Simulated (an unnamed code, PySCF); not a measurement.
Dimer: H2S (SMILES S) (first 3 atoms) with H2S (SMILES S); geometry from B3LYP-D3(BJ)/def2-TZVP, rigid monomers moved along the line of their centres of mass till S1···H5 is 3.80 Å.
(charge 0, multiplicity 1):
```xyz
6

S     -0.53155    -0.17018    -0.04666
H      0.13574     0.98160    -0.22418
H      0.51172    -0.91038    -0.45543
S      1.49813    -0.52618     4.65668
H      0.84432    -0.43445     3.48206
H      0.41759    -1.00400     5.29383
```

Monomers are frozen at their geometry in the pair; levels with a basis set take the counterpoise correction.

Correlated levels freeze the cores. CBS: X⁻³ extrapolation of the correlation energy, Hartree–Fock from the larger set.

The values were computed with the unnamed code; PySCF for the dispersion terms. Values without a source in brackets are computed.

PBE/def2-TZVPPD gives -0.76 kcal/mol for the interaction energy.

### Question
Where do these levels fall relative to PBE: PBE-D3(BJ)/def2-TZVPPD, r2SCAN/def2-TZVPPD, PBE0/def2-TZVPPD, wB97M-V/def2-TZVPPD, MP2/CBS(aug-cc-pV(T+d)Z, aug-cc-pV(Q+d)Z), MP2/CBS(aug-cc-pV(T+d)Z, aug-cc-pV(Q+d)Z) + ΔCCSD(T)/aug-cc-pV(T+d)Z.

### Answer
PBE-D3(BJ)/def2-TZVPPD -0.26; r2SCAN/def2-TZVPPD 0.09; PBE0/def2-TZVPPD 0.06; wB97M-V/def2-TZVPPD -0.03; MP2/CBS(aug-cc-pV(T+d)Z, aug-cc-pV(Q+d)Z) -0.13; MP2/CBS(aug-cc-pV(T+d)Z, aug-cc-pV(Q+d)Z) + ΔCCSD(T)/aug-cc-pV(T+d)Z -0.07 kcal/mol. 2 of 6 lie above PBE; the widest gap is to PBE-D3(BJ)/def2-TZVPPD.
